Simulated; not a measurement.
A made-up structure of CH2OS2, closed shell:

| atom | x (Å) | y (Å) | z (Å) |
| --- | --- | --- | --- |
| S1 | 0.9085 | 2.3739 | 2.9765 |
| C2 | 0.1510 | -0.3369 | -0.7584 |
| O3 | 0.7396 | 0.6800 | -0.1567 |
| S4 | 0.2576 | 1.1759 | 1.3792 |
| H5 | 0.6196 | -0.4786 | -1.7320 |
| H6 | -0.7090 | 0.2191 | 1.4799 |

It is relaxed with PBE-D4/def2-SVP and then PBE0-D4/def2-TZVP. Atoms count as bonded within 1.22 times the sum of their covalent radii (H–H: 0.88 Å). The end point is not checked to be a true minimum.

(1) Does its bonding change? (A judgement: the text doesn't fix the answer.)

Answers

(1) Computed: Yes. Formed: C2–S4; broken: O3–S4.

Where it ends: The first stage lowers the energy by 4.75 eV in 44 steps. It ends as CH₂OS₂ ([O][CH][SH][S]):
S1  (-1.050, 1.716, 1.912)
C2  (0.471, 0.380, -0.341)
O3  (1.125, -0.511, -0.749)
S4  (0.744, 1.200, 1.322)
H5  (-0.409, 0.855, -0.818)
H6  (1.087, -0.005, 1.863)
(Å)

Labels in which every atom is bracketed show which atoms are joined, not bond orders.

For scale, one of the runs: PBE0-D4/def2-TZVP relaxation, 148 basis functions, launched by `dft run in.yaml --threads 2 --pin off --events-out ev --progress --plain --max-ram 4352MiB`. The run took about 25 s on 2 CPU threads of an Intel Xeon 6975P-C (shared host).
